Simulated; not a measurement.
**Two structures, one formula**

Two relaxed structures of C$_{2}$H$_{4}$OS, singlet (PBE0-D4/def2-TZVP; forces vanish, vibrations not checked).

A:

O1  (1.513, -0.076, -0.293)
C2  (-0.715, -0.300, 0.601)
C3  (0.246, 0.529, -0.189)
S4  (-2.282, -0.466, 0.288)
H5  (-0.257, -0.809, 1.454)
H6  (-0.188, 0.782, -1.162)
H7  (0.401, 1.468, 0.356)
H8  (1.431, -0.859, -0.844)
(Å)

B:

O1  (-2.131, -0.496, 0.652)
C2  (-0.794, -0.637, 0.623)
C3  (0.059, 0.075, -0.113)
S4  (1.791, -0.119, 0.090)
H5  (-0.455, -1.417, 1.295)
H6  (-2.395, 0.213, 0.055)
H7  (-0.296, 0.860, -0.776)
H8  (2.072, -0.663, -1.109)
(Å)

Basis: def2-TZVPP; cores frozen in the correlated methods. B3LYP uses VWN-RPA correlation.

(1) Which structure is lower at CCSD(T), and by how much? (To be estimated.)

T1 diagnostic: at most 0.015. The restricted Hartree–Fock reference is unstable towards an unrestricted one at one or more of these structures.

## Answers

(1) The calculation gives: B, by 14.7 kJ/mol (electronic energy, against the other). By their contacts, A is C₂H₄OS (OCC=S) and B is C₂H₄OS (OC=CS).

All methods give the same order:

```tsv
method	E(B) − E(A) (kJ/mol)
PBE-D4	-26.3
r2SCAN-D4	-26.7
PBE0-D4	-26.9
B3LYP-D4	-22.8
wB97M-V	-23.0
HF	-21.9
MP2	-16.0
CCSD	-16.3
CCSD(T)	-14.7
```

For scale, one of the runs: CCSD(T)/def2-TZVPP, 191 basis functions, launched by `dft run in.yaml --threads 2 --pin off --events-out ev --progress --plain --max-ram 4352MiB`. Hardware: 2 CPU threads of an Arm Neoverse V2, shared host. Wall time 55 s; peak host memory 2.1 GiB.
